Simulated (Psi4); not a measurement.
**CH2BF (SMILES B[C]F): UMP2/6-31G**

Aim: the vertical triplet–singlet gap of CH2BF at UMP2/6-31G, from 2 runs. 

The results are computed with Psi4 1.11.

3 further runs of the same task are left out: 1 that didn't finish, 2 set aside as unsound or not needed.

## Step 1: The structure to begin with

CH2BF: 5 atoms, total charge 0, spin state triplet. As SMILES, `B[C]F`. The coordinates come from a GFN2-xTB relaxation.

Bond lengths: B1–C2 1.475 Å, C2–F3 1.312 Å, B1–H4 1.167 Å, B1–H5 1.176 Å. Angles: B1–C2–F3 134.8°, C2–B1–H4 120.2°, C2–B1–H5 118.7°, H4–B1–H5 121.1°.

## Step 2: A single-point energy at UMP2/6-31G

The input, ch2bf.dat:

```
memory 1600 mb

molecule molecule1 {
  0 3
  B
  C 1 R2
  F 2 R3 1 A3
  H 1 R4 2 A4 3 D4
  H 1 R5 4 A5 2 D5

  R2 = 1.474999
  R3 = 1.311885
  A3 = 134.8086
  R4 = 1.166684
  A4 = 120.18802
  D4 = 179.93065
  R5 = 1.176366
  A5 = 121.06576
  D5 = -179.91653
  no_reorient
  no_com
}

set {
  basis     6-31G
  reference uhf
  scf_type  direct
  mp2_type  conv
}

energy('mp2')
print_variables()
```

Run with:

```console
psi4 -n 1 ch2bf.dat ch2bf.out
```

ch2bf.out:

```text
[...]
  Running in c1 symmetry.
[...]
  Nuclear repulsion =   52.288588613095328
[...]
  Multiplicity = 3
[...]
  Nalpha       = 12
  Nbeta        = 10
[...]
    Number of basis functions: 31
[...]
   @DF-UHF iter   1:  -162.92935284668150   -8.70988e-01   7.44742e-03 DIIS/ADIIS
[...]
   @UHF iter  22:  -162.99034756472014   -1.42109e-13   3.64441e-09 DIIS
[...]
   @S^2 Observed:                2.009524119E+00
[...]
    Orbital Energies [Eh]
    ---------------------
    Alpha Occupied:
       1A    -26.342346     2A    -11.356649     3A     -7.624183
       4A     -1.677159     5A     -0.981591     6A     -0.787327
       7A     -0.742764     8A     -0.728236     9A     -0.616581
      10A     -0.539518    11A     -0.428996    12A     -0.419111
    Alpha Virtual:
      13A      0.120306    14A      0.267211    15A      0.298074
      16A      0.330270    17A      0.466160    18A      0.579169
      19A      0.608335    20A      0.620974    21A      0.709553
      22A      0.756642    23A      0.814262    24A      0.887188
      25A      1.169163    26A      1.274716    27A      1.297002
[...]
  @UHF Final Energy:  -162.99034756472014
   => Energetics <=
    Nuclear Repulsion Energy =             52.2885886130953281
    One-Electron Energy =                -327.3657776557284933
    Two-Electron Energy =                 112.0868414779130262
    Total Energy =                       -162.9903475647201390
  UHF NO Occupations:
  HONO-2 :   10  A 1.9971012
  HONO-1 :   11  A 1.0000000
[...]
 Multipole Moments:
 ------------------------------------------------------------------------------------
     Multipole            Electronic (a.u.)      Nuclear  (a.u.)        Total (a.u.)
 ------------------------------------------------------------------------------------
 L = 1.  Multiply by 2.5417464519 to convert [e a0] to [Debye]
 Dipole X            :         -0.0016655            0.0014029           -0.0002626
 Dipole Y            :         -0.5846851            0.8476431            0.2629580
 Dipole Z            :          2.9257177           -3.3128119           -0.3870942
 Magnitude           :                                                    0.4679625
[...]
	SCS-MP2 Total Energy (a.u.)        :  -163.21057474603120
	SOS-MP2 Total Energy (a.u.)        :  -163.19175361658904
	SCSN-MP2 Total Energy (a.u.)       :  -163.08972312817480
[...]
	SOS-PI-MP2 Total Energy (a.u.)     :  -163.22532129190054
[...]
	MP2 Total Energy (a.u.)            :  -163.21464932960407
[...]
```

It took 2.9 s on 1 thread of Intel Xeon at 2.60GHz (Ice Lake), shared host; peak memory 0.24 GiB.

## Step 3: The singlet

The input, calc.dat:

```
memory 1600 mb

molecule system {
  0 1
  B     -0.505570    -0.250120    -0.120900
  C      0.899880     0.179790    -0.245440
  F      1.716060     0.896670     0.490070
  H     -0.994750    -0.904870    -0.953460
  H     -1.115610     0.078530     0.829720
  no_reorient
  no_com
}

set basis 6-31G
set reference uhf
set scf_type direct
set mp2_type conv

e_tot, wfn = energy('mp2', return_wfn=True)
```

Run with:

```console
psi4 calc.dat calc.out -n 1
```

calc.out:

```text
[...]
  Running in c1 symmetry.
[...]
  Nuclear repulsion =   52.288590755572180
[...]
  Multiplicity = 1
[...]
  Nalpha       = 11
  Nbeta        = 11
[...]
    Number of basis functions: 31
[...]
   @DF-UHF iter   1:  -162.81628606349392   -7.57921e-01   1.08972e-02 ADIIS/DIIS
[...]
   @UHF iter  23:  -162.91478915698761   -6.53699e-13   8.30818e-09 DIIS
[...]
   @S^2 Observed:                1.421085472E-14
[...]
    Orbital Energies [Eh]
    ---------------------
    Alpha Occupied:
       1A    -26.383363     2A    -11.390201     3A     -7.615527
       4A     -1.697493     5A     -0.931956     6A     -0.772103
       7A     -0.754536     8A     -0.721813     9A     -0.582479
      10A     -0.511315    11A     -0.362540
    Alpha Virtual:
      12A      0.009641    13A      0.156781    14A      0.281155
      15A      0.307976    16A      0.349916    17A      0.480874
      18A      0.603713    19A      0.622884    20A      0.648598
      21A      0.722037    22A      0.786353    23A      0.855600
      24A      0.890304    25A      1.186022    26A      1.286089
[...]
  @UHF Final Energy:  -162.91478915698761
   => Energetics <=
    Nuclear Repulsion Energy =             52.2885907555721801
    One-Electron Energy =                -326.9601067700795056
    Two-Electron Energy =                 111.7567268575197375
    Total Energy =                       -162.9147891569876094
  UHF NO Occupations:
  HONO-2 :    9  A 2.0000000
  HONO-1 :   10  A 2.0000000
[...]
 Multipole Moments:
 ------------------------------------------------------------------------------------
     Multipole            Electronic (a.u.)      Nuclear  (a.u.)        Total (a.u.)
 ------------------------------------------------------------------------------------
 L = 1.  Multiply by 2.5417464519 to convert [e a0] to [Debye]
 Dipole X            :        -30.5091769           30.6241646            0.1149877
 Dipole Y            :        -13.4734607           13.3638219           -0.1096388
 Dipole Z            :         -4.4498847            4.1758223           -0.2740624
 Magnitude           :                                                    0.3167855
[...]
	SCS-MP2 Total Energy (a.u.)        :  -163.17359139615996
	SOS-MP2 Total Energy (a.u.)        :  -163.15303097743293
	SCSN-MP2 Total Energy (a.u.)       :  -163.02334816786637
[...]
	SOS-PI-MP2 Total Energy (a.u.)     :  -163.19273794750717
[...]
	MP2 Total Energy (a.u.)            :  -163.17500526353984
[...]
```

It took 2.6 s on 1 thread of Intel Xeon at 2.60GHz (Ice Lake), shared host; peak memory 0.24 GiB.

## Step 4: What came out

Level: UMP2/6-31G.

| quantity | value |
| --- | --- |
| triplet: total energy | -163.21465 Eh |
| triplet: HOMO energy (Hartree–Fock orbitals) (highest over α and β) | -11.40 eV |
| triplet: LUMO energy (Hartree–Fock orbitals) (lowest over α and β) | 0.90 eV |
| triplet: correlation energy | -224.3 mEh |
| triplet: ⟨S²⟩ of the reference determinant | 2.010 |
| singlet: total energy | -163.17501 Eh |
| singlet: HOMO energy (Hartree–Fock orbitals) | -9.87 eV |
| singlet: LUMO energy (Hartree–Fock orbitals) | 0.26 eV |
| singlet: HOMO–LUMO gap (Hartree–Fock orbitals) | 10.13 eV |
| singlet: correlation energy | -260.2 mEh |
| vertical energy of the singlet above the triplet | 1.079 eV |

At this shape the singlet lies 1.08 eV (25 kcal/mol) above the triplet.
